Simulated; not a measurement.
## Structure relaxation of Be3N2

Theory: DFT PBE, scalar-relativistic, plane waves, PAW. Cutoff 420 eV, Γ-centred k mesh, Gaussian smearing, no spin polarisation in the final step.

The start puts Be3N2 on the sites of a reported Zr3Ga2 cell (P4/mbm, No. 127), with N in place of Ga, Be in place of Zr, at a guessed volume.

```xyz
10
Lattice="5.2833 0.0000 0.0000 0.0000 5.2833 0.0000 0.0000 0.0000 2.6542" Properties=species:S:1:pos:R:3 pbc="T T T"
Be    0.0000    0.0000    0.0000
Be    2.6417    2.6417    0.0000
Be    0.9510    3.5927    1.3271
Be    1.6907    0.9510    1.3271
Be    4.3323    1.6907    1.3271
Be    3.5927    4.3323    1.3271
N     2.0077    4.6493    0.0000
N     0.6340    2.0077    0.0000
N     3.2757    0.6340    0.0000
N     4.6493    3.2757    0.0000
```

Steps on the 4×4×6 mesh (10 atoms). 7 of 9 steps are shown, and the free energy counts from the last. Trial steps that were taken back and renewals of the plane-wave basis can be among the rows.

```
step  ΔF (meV/atom) V (Å³/atom) P (GPa) largest force component (eV/Å)
   1          644.1         7.41   -11.30                           2.345
   2          455.1         7.12    -9.30                           2.853
   3          192.4         6.77    -4.04                           1.954
   4           38.2         6.63     1.63                           0.510
   5           -0.8         6.68     2.77                           0.048
   6           -1.2         6.76    -0.08                           0.056
   9            0.0         6.78    -0.22                           0.008
```

A final relaxation ran on a 8×8×14 mesh. The relaxed crystal, P4/mbm (No. 127):

```
Be N
1.0
     5.08746    0.00000    0.00000
     0.00000    5.08746    0.00000
     0.00000    0.00000    2.62761
Be N
6 4
Direct
  0.00000 0.00000 0.00000
  0.50000 0.50000 0.00000
  0.15523 0.65523 0.50000
  0.34477 0.15523 0.50000
  0.84477 0.34477 0.50000
  0.65523 0.84477 0.50000
  0.31028 0.81028 0.00000
  0.18972 0.31028 0.00000
  0.68972 0.18972 0.00000
  0.81028 0.68972 0.00000
```

```json
{
 "Volume per atom": "6.80 Å³",
 "Density": "2.69 g/cm³",
 "Energy over the elements": "-0.03 eV/atom",
 "Gap on the 8×8×14 mesh": "0 eV (a metal)"
}
```

The zero of energy is the elements' standard structures at the same level (N₂ as a molecule); no fitted shifts are applied.

The final run used a 8×8×14 mesh on its 10-atom cell and 0.10 eV smearing. The k mesh leaves about 4 meV/atom of noise in metals.

A structure relaxed within its symmetry needn't be a true minimum.

Cost: 3 runs of about 1.8 core-minutes in all, on Arm Neoverse V2 (shared hosts).